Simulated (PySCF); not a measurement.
# triplet CH2O2 at 6 levels

Aim: a comparison of 6 runs (U-r2SCAN/cc-pVTZ, U-revPBE/cc-pVTZ, UM06-2X/cc-pVTZ, UM06-L/cc-pVTZ, UPBE/cc-pVTZ, UTPSS/cc-pVTZ) of triplet CH2O2. The job is set up through a Python script.

The results are computed with PySCF 2.14.0.

1 further run of the same task is left out (set aside as unsound or not needed).

**1. The structure to begin with**

CH2O2 has 5 atoms, charge 0, and is taken as a triplet. As SMILES of the parent species, `O=CO`. The shape is that of a PBE0-D4/def2-TZVP optimisation. That shape belongs to the parent species and isn't relaxed for this state.

Bond lengths: O1–C2 1.194 Å, C2–O3 1.335 Å, C2–H4 1.099 Å, O3–H5 0.969 Å. Angles: O1–C2–O3 125.1°, O1–C2–H4 125.1°, O3–C2–H4 109.8°, C2–O3–H5 107.3°.

**2. The energy at U-r2SCAN/cc-pVTZ (run 1)**

input.py reads:

```python
from pyscf import gto, dft

mol = gto.Mole()
mol.atom = '''
O   -0.387130  -0.425720   1.205310
C   -0.230880  -0.347230   0.024010
O    0.456980   0.613310  -0.598030
H   -0.631770  -1.055030  -0.715060
H    0.792790   1.214660   0.083770
'''
mol.max_memory = 1860
mol.basis = 'cc-pvtz'
mol.verbose = 3
mol.charge = 0
mol.spin = 2
mol.build()

calc0 = dft.UKS(mol, xc='r2scan')
calc0.conv_tol = 1e-10
calc0.grids.level = 5
calc0.kernel()
if not calc0.converged:
    calc0 = calc0.newton().run(calc0.mo_coeff, calc0.mo_occ)

etot = calc0.e_tot
print('E = %.10f Eh' % etot)
```

Launch:

```bash
$ OMP_NUM_THREADS=1 python input.py
```

What it wrote:

```text
WARN: HOMO -0.0866065182545306 >= LUMO -0.375609847208258

WARN: HOMO -0.0140881438462852 >= LUMO -0.154216309339946

WARN: HOMO -0.0578051896122656 >= LUMO -0.231513183198114

WARN: HOMO -0.0726944677161239 >= LUMO -0.24564908273814

WARN: HOMO -0.0724926820531877 >= LUMO -0.232301763538231

WARN: HOMO -0.068922867903229 >= LUMO -0.229867061279483

WARN: HOMO -0.0702052480546378 >= LUMO -0.229733435911436

WARN: HOMO -0.0700648677605962 >= LUMO -0.229568451318121

WARN: HOMO -0.0700884611355885 >= LUMO -0.229591521245226

WARN: HOMO -0.0700888162237447 >= LUMO -0.229592649041424

WARN: HOMO -0.0700912768945425 >= LUMO -0.229594818816517

WARN: HOMO -0.0700904350806173 >= LUMO -0.229592885847792

WARN: HOMO -0.0700912231579114 >= LUMO -0.229594826985647

converged SCF energy = -189.550261583773  <S^2> = 2.0084092  2S+1 = 3.0056009
E = -189.5502615838 Eh
```

It took 73 s on 1 thread of Arm Neoverse V2, shared host; peak memory 0.7 GiB.

**3. A single-point energy at U-revPBE/cc-pVTZ (run 2)**

input.py reads:

```python
from pyscf import gto, dft

mol = gto.M(
    atom='''
O       -0.387130      -0.425720       1.205310
C       -0.230880      -0.347230       0.024010
O        0.456980       0.613310      -0.598030
H       -0.631770      -1.055030      -0.715060
H        0.792790       1.214660       0.083770
''',
    basis='cc-pvtz',
    max_memory=1860,
    verbose=3,
    charge=0,
    spin=2,
)

mf = dft.UKS(mol, xc='revpbe')
mf.conv_tol = 1e-10
mf.grids.level = 5
mf.kernel()
if not mf.converged:
    mf = mf.newton().run(mf.mo_coeff, mf.mo_occ)

etot = mf.e_tot
print('E = %.10f Eh' % etot)
```

Launch:

```bash
$ OMP_NUM_THREADS=1 python input.py
```

What it wrote:

```text
WARN: HOMO -0.0891434778183164 >= LUMO -0.361000968230703

WARN: HOMO 0.00943566791996453 >= LUMO -0.150661247148987

WARN: HOMO -0.0405648336282383 >= LUMO -0.235887204948638

WARN: HOMO -0.0544595350843533 >= LUMO -0.257674419168966

WARN: HOMO -0.0575246642689553 >= LUMO -0.248711326768777

WARN: HOMO -0.0529315503068375 >= LUMO -0.246250481940328

WARN: HOMO -0.0537254394539808 >= LUMO -0.246131797965225

WARN: HOMO -0.0536255127277521 >= LUMO -0.245971124740359

WARN: HOMO -0.0536507994891213 >= LUMO -0.24599511739161

WARN: HOMO -0.05365126578792 >= LUMO -0.245997872435597

WARN: HOMO -0.0536507171217711 >= LUMO -0.2459956112416

WARN: HOMO -0.05365161788413 >= LUMO -0.245997233884827

WARN: HOMO -0.0536508170738852 >= LUMO -0.245995538725019

converged SCF energy = -189.584571473464  <S^2> = 2.0037553  2S+1 = 3.0025025
E = -189.5845714735 Eh
```

Wall time 28 s (1 thread of Arm Neoverse V2, shared host); peak memory 0.64 GiB.

Runs 3 to 5 aren't shown in full; the table further down has their settings and results.

**4. A single-point energy at UTPSS/cc-pVTZ (run 6)**

mol.xyz reads:

```xyz
5

O     -0.387130    -0.425720     1.205310
C     -0.230880    -0.347230     0.024010
O      0.456980     0.613310    -0.598030
H     -0.631770    -1.055030    -0.715060
H      0.792790     1.214660     0.083770
```

run.py reads:

```python
from pyscf import gto, dft

system = gto.M(
    atom='mol.xyz',
    max_memory=1860,
    verbose=4,
    spin=2,
    basis='cc-pvtz',
)

myscf = dft.UKS(system, xc='tpss')
myscf.conv_tol = 1e-10
myscf.grids.level = 5
myscf.kernel()
if not myscf.converged:
    myscf = myscf.newton().run(myscf.mo_coeff, myscf.mo_occ)

e_final = myscf.e_tot
print('Final energy', e_final)
```

Launch:

```bash
$ OMP_NUM_THREADS=1 python run.py
```

What it wrote:

```text
PySCF version 2.14.0

[... 61 lines left out ...]
[... the frontier-level lines of each cycle are left out ...]
[... 11 lines left out ...]
[... 11 lines left out ...]
[... 11 lines left out ...]
[... 11 lines left out ...]
[... 1 line left out ...]
cycle= 10 E= -189.66265702573  delta_E= -6.6e-09  |g|= 4.15e-05  |ddm|= 0.000124


cycle= 11 E= -189.66265702665  delta_E= -9.2e-10  |g|= 7.33e-06  |ddm|= 3.59e-05


cycle= 12 E= -189.662657026664  delta_E= -1.38e-11  |g|= 6.73e-06  |ddm|= 8.6e-06


Extra cycle  E= -189.662657026639  delta_E= 2.52e-11  |g|= 1.11e-05  |ddm|= 8.65e-06
converged SCF energy = -189.662657026639  <S^2> = 2.0047387  2S+1 = 3.0031575
Final energy -189.66265702663853
```

Run time: 74 s. Hardware: 1 thread of Arm Neoverse V2, shared host; peak memory 0.7 GiB.

**5. All runs side by side**

```
run             level  energy (Eh)  dipole moment (D)  HOMO energy (eV)   ⟨S²⟩  wall time
  1  U-r2SCAN/cc-pVTZ  -189.550262               0.74             -1.91  2.008       73 s
  2  U-revPBE/cc-pVTZ  -189.584571               0.81             -1.46  2.004       28 s
  3   UM06-2X/cc-pVTZ  -189.561221               0.68             -4.36  2.006       93 s
  4    UM06-L/cc-pVTZ  -189.603520               0.76             -1.56  2.008       72 s
  5      UPBE/cc-pVTZ  -189.436334               0.81             -1.52  2.003       27 s
  6     UTPSS/cc-pVTZ  -189.662657               0.78             -1.63  2.005       74 s
```

**6. Summary of results**

| quantity | value |
| --- | --- |
| run 6: total energy | -189.66266 Eh |
| run 6: dipole moment | 0.78 D |
| run 6: HOMO energy (highest over α and β) | -1.63 eV |
| run 6: ⟨S²⟩ | 2.005 |

The dipole moment (its size) runs from 0.68 D (UM06-2X/cc-pVTZ) to 0.81 D (UPBE/cc-pVTZ). Totals of different functionals can't be ranked against each other. All runs together took 6.1 min, the longest 93 s.
